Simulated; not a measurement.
Reaction: CH2O2 (SMILES O=CO) + H+ → CH3O2+ (SMILES OC=[OH+])
Each species at its own B3LYP-D3(BJ)/def2-TZVP minimum, one conformer. The cation is the planar C2v conformer with both O-H hydrogens turned towards each other, which is not its lowest: the conformer with one O-H turned away is more stable, so all values here lie below the proton affinity to the most stable cation.

Quantity: proton affinity (electronic), positive where energy is released, in kcal/mol. UHF or UKS for unpaired electrons; spin-orbit terms are left out. CBS(X,Y): correlation extrapolated as X^-3, Hartree-Fock from the larger set (Q,5: extrapolated as (X+1)exp(-9√X)). A bracket is a step between two methods taken in the basis named. The functionals are non-relativistic, so their misses hold any scalar relativity. Double hybrids freeze cores in their MP2 part. '+ core + X2C': CCSD(T) terms for core correlation (cc-pwCVTZ) and scalar relativity (cc-pVTZ-DK).

CCSD(T)/CBS(cc-pVQZ,cc-pV5Z) + [CCSDT(Q) - CCSD(T)]/cc-pVDZ + core + X2C gives 179.4 kcal/mol.

**Question.** What does PBE/def2-TZVPD give here, and how do the other levels compare?

**Answer.** PBE gives 179.0 kcal/mol, 0.4 kcal/mol below it. Differences of the others: r2SCAN/def2-TZVPD 1.1; PBE0/def2-TZVPD 1.9; wB97M-V/def2-TZVPD -1.0; B2PLYP/def2-TZVPD -1.0; CCSD(T)/CBS(cc-pVQZ,cc-pV5Z) + core + X2C 0.2 kcal/mol. Nearer than PBE: CCSD(T)/CBS(cc-pVQZ,cc-pV5Z) + core + X2C.
